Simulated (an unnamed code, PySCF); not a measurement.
Species: C$_{3}$H$_{9}$FSi (charge 0, singlet). 
Geometry from a B3LYP-D3(BJ)/def2-TZVP (unnamed code) optimisation:
```
Si
F 1 1.6195
C 1 1.8648 2 107.28
H 3 1.0920 1 111.15 2 -60.14
H 3 1.0920 4 107.97 1 -122.15
H 3 1.0929 4 107.83 5 -116.27
C 1 1.8648 2 107.28 3 -120.00
H 7 1.0920 1 111.15 2 -60.14
H 7 1.0920 8 107.97 1 -122.15
H 7 1.0929 8 107.83 9 -116.27
C 1 1.8648 2 107.28 3 120.00
H 11 1.0920 1 111.15 2 -60.14
H 11 1.0920 12 107.97 1 -122.15
H 11 1.0929 12 107.83 13 -116.27
```


Quantity: enthalpy of formation at 298 K (from the atomisation energy, B3LYP-D3(BJ)/def2-TZVP harmonic zero-point and thermal terms from PySCF, and the atoms' enthalpies of formation in the G2/97 table, which holds older values for B and Si; no spin-orbit terms, and no core term in the frozen-core levels), in kcal/mol. Correlated levels leave the core frozen unless marked. Open shells are spin-unrestricted. Spin-orbit coupling is left out. Non-relativistic. The coupled-cluster limit lacks core correlation, which all-electron functionals hold. CBS(X,Y): correlation extrapolated as X^-3; Hartree-Fock from the larger set.

```tsv
level	program	enthalpy of formation at 298 K (kcal/mol)
HF/6-31G*	unnamed code	174.3
HF/aug-cc-pV(D+d)Z	unnamed code	184.2
HF/aug-cc-pV(Q+d)Z	unnamed code	163.9
PBE/def2-TZVPD	unnamed code	-139.1
```

Q: Estimate the value at CCSD(T)/CBS(cc-pV(T+d)Z,cc-pV(Q+d)Z) as computed with the unnamed code.

A: -137.3 kcal/mol, so PBE/def2-TZVPD differs from it by -1.8 kcal/mol.
